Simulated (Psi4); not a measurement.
# BHLYP/def2-TZVPP run of SiH2O (oxosilane)

Aim: the vertical ionisation energy of SiH2O (oxosilane) at BHLYP/def2-TZVPP, from 2 runs. 

The calculation is run with Psi4 1.11.

2 further runs of the same task are left out: 2 set aside as unsound or not needed.

**1. The system as given**

SiH2O has 4 atoms, charge 0, and is taken as a singlet. SMILES: `O=[SiH2]`. The coordinates come from a PBE0-D4/def2-TZVP relaxation.

Bond lengths: O1–Si2 1.516 Å, Si2–H3 1.485 Å, Si2–H4 1.486 Å. Angles: O1–Si2–H3 124.0°, O1–Si2–H4 124.0°, H3–Si2–H4 111.9°.

**2. Energy and gradient at BHLYP/def2-TZVPP**

Contents of h2osi.inp:

```
memory 2.2 GB

molecule {
  O     -0.283200     0.413500     1.469500
  Si    -0.006700     0.009800     0.034900
  H      0.439900    -1.346000    -0.376200
  H     -0.150000     0.922700    -1.128300
  units angstrom
  symmetry c1
}

set puream true
set e_convergence 1e-09
set d_convergence 1e-08
set scf_type pk
set dft_radial_points 99
set dft_spherical_points 590

energy_value = gradient('bhhlyp/def2-TZVPP')
```

Run with:

```
$ psi4 h2osi.inp h2osi.out -n 1
```

h2osi.out:

```text
[...]
  Running in c1 symmetry.
[...]
  Nuclear repulsion =   52.484789994440831
[...]
  Multiplicity = 1
[...]
  Nalpha       = 12
  Nbeta        = 12
[...]
    Number of basis functions: 101
[...]
   @RKS iter   1:  -365.68033743626955   -4.28278e-01   7.62073e-03 DIIS/ADIIS
[...]
   @RKS iter  11:  -365.90706216707122   -3.58114e-12   2.57305e-09 DIIS
[...]
    Orbital Energies [Eh]
    ---------------------
    Doubly Occupied:
       1A    -67.182121     2A    -19.641570     3A     -5.648071
       4A     -3.915776     5A     -3.909628     6A     -3.908836
       7A     -1.056135     8A     -0.601868     9A     -0.464753
      10A     -0.428130    11A     -0.380450    12A     -0.357476
[...]
  @RKS Final Energy:  -365.90706216707122
   => Energetics <=
    Nuclear Repulsion Energy =             52.4847899944408312
    One-Electron Energy =                -610.6197868243637004
    Two-Electron Energy =                 207.8127312973481082
    DFT Exchange-Correlation Energy =     -15.5847966344964153
    Empirical Dispersion Energy =           0.0000000000000000
    VV10 Nonlocal Energy =                  0.0000000000000000
    Total Energy =                       -365.9070621670711603
[...]
 Multipole Moments:
 ------------------------------------------------------------------------------------
     Multipole            Electronic (a.u.)      Nuclear  (a.u.)        Total (a.u.)
 ------------------------------------------------------------------------------------
 L = 1.  Multiply by 2.5417464519 to convert [e a0] to [Debye]
 Dipole X            :         -0.1665268            0.4532372            0.2867105
 Dipole Y            :          0.2431995           -0.6618064           -0.4186068
 Dipole Z            :          0.8648112           -2.3521705           -1.4873593
 Magnitude           :                                                    1.5715191
[...]
  -Total Gradient:
     Atom            X                  Y                   Z
    ------   -----------------  -----------------  -----------------
       1       -0.003405687957     0.004971125153     0.017658963656
       2        0.002175831196    -0.003187754697    -0.011214419502
       3        0.001857232496    -0.005672942343    -0.001628969316
       4       -0.000627069392     0.003889124855    -0.004817161336
[...]
```

Wall time 12 s (1 thread of Intel Xeon 6975P-C (Granite Rapids), shared host); peak memory 0.97 GiB.

**3. The doublet cation: the energy at UBHLYP/def2-TZVPP**

Contents of job.py:

```python
import psi4

psi4.set_memory(2200000000)
psi4.set_num_threads(1)
psi4.core.set_output_file('h2osi.out', False)

mol = psi4.geometry("""
1 2
O     -0.53517044     0.78140175     2.77695254
Si    -0.01266117     0.01851932     0.06595144
H      0.83129052    -2.54357136    -0.71091497
H     -0.28345892     1.74365030    -2.13217799
units bohr
symmetry c1
no_reorient
no_com
""")

psi4.set_options({
    'basis': 'def2-TZVPP',
    'reference': 'uks',
    'puream': True,
    'e_convergence': 1e-09,
    'd_convergence': 1e-08,
    'scf_type': 'pk',
    'dft_radial_points': 99,
    'dft_spherical_points': 590,
    'maxiter': 100,
})

E, wfn = psi4.energy("bhhlyp", return_wfn=True)
psi4.oeprop(wfn, "QUADRUPOLE", "WIBERG_LOWDIN_INDICES", "LOWDIN_CHARGES", title="BHHLYP")
print(f'bhhlyp energy: {E:.10f} Eh')
```

Run with:

```
$ python job.py
```

h2osi.out:

```text
[...]
  Running in c1 symmetry.
[...]
  Nuclear repulsion =   52.484790023665980
[...]
  Multiplicity = 2
[...]
  Nalpha       = 12
  Nbeta        = 11
[...]
    Number of basis functions: 101
[...]
   @UKS iter   1:  -365.23288266655828    1.91783e-02   7.14832e-03 DIIS/ADIIS
[...]
   @UKS iter  15:  -365.52430224090909   -1.98952e-12   2.25742e-09 DIIS
[...]
   @S^2 Observed:                7.579356163E-01
[...]
    Orbital Energies [Eh]
    ---------------------
    Alpha Occupied:
       1A    -67.487277     2A    -20.054395     3A     -5.953978
       4A     -4.220803     5A     -4.216183     6A     -4.213820
       7A     -1.477484     8A     -0.891672     9A     -0.839758
      10A     -0.783120    11A     -0.763693    12A     -0.697425
    Alpha Virtual:
      13A     -0.304759    14A     -0.224947    15A     -0.160558
      16A     -0.098224    17A     -0.054789    18A     -0.029839
      19A     -0.028002    20A      0.006075    21A      0.024265
      22A      0.076871    23A      0.109974    24A      0.144247
      25A      0.185515    26A      0.245138    27A      0.323532
[...]
  @UKS Final Energy:  -365.52430224090909
   => Energetics <=
    Nuclear Repulsion Energy =             52.4847900236659797
    One-Electron Energy =                -602.7834053284702804
    Two-Electron Energy =                 200.1939705761793107
    DFT Exchange-Correlation Energy =     -15.4196575122840631
    Empirical Dispersion Energy =           0.0000000000000000
    VV10 Nonlocal Energy =                  0.0000000000000000
    Total Energy =                       -365.5243022409090941
[...]
 Multipole Moments:
 ------------------------------------------------------------------------------------
     Multipole            Electronic (a.u.)      Nuclear  (a.u.)        Total (a.u.)
 ------------------------------------------------------------------------------------
 L = 1.  Multiply by 2.5417464519 to convert [e a0] to [Debye]
 Dipole X            :          3.9757775           -3.9107883            0.0649892
 Dipole Y            :         -5.8053912            5.7105634           -0.0948278
 Dipole Z            :        -20.6326960           20.2958475           -0.3368485
 Magnitude           :                                                    0.3559253
 L = 2.  Multiply by 1.3450342976 to convert [e a0^2] to [Debye ang]
 Quadrupole XX       :        -13.4213300            3.0648964          -10.3564336
 Quadrupole XY       :          6.0304912           -5.9574476            0.0730436
[...]
```

The script printed:

```text
bhhlyp energy: -365.5243022409 Eh
```

Run time: 15 s. Hardware: 1 thread of Intel Xeon 6975P-C (Granite Rapids), shared host; peak memory 0.96 GiB.

**4. Outcome**

At BHLYP/def2-TZVPP:

| quantity | value |
| --- | --- |
| singlet SiH2O: total energy | -365.90706 Eh |
| singlet SiH2O: dipole moment | 3.99 D |
| singlet SiH2O: HOMO energy | -9.73 eV |
| singlet SiH2O: LUMO energy | -1.30 eV |
| singlet SiH2O: HOMO–LUMO gap | 8.43 eV |
| singlet SiH2O: largest force on an atom | 0.959 eV/Å |
| doublet cation: total energy | -365.52430 Eh |
| doublet cation: HOMO energy (highest over α and β) | -18.98 eV |
| doublet cation: LUMO energy (lowest over α and β) | -11.36 eV |
| doublet cation: ⟨S²⟩ | 0.758 |
| vertical ionisation energy (to the doublet cation) | 10.415 eV |

**Reading.** The vertical ionisation energy comes to 10.42 eV (240 kcal/mol). The largest force (singlet SiH2O) is 0.96 eV/Å: the shape isn't a stationary point for this species at this level. −ε(HOMO) before ionisation, 9.73 eV, is 0.69 eV below this ionisation energy.
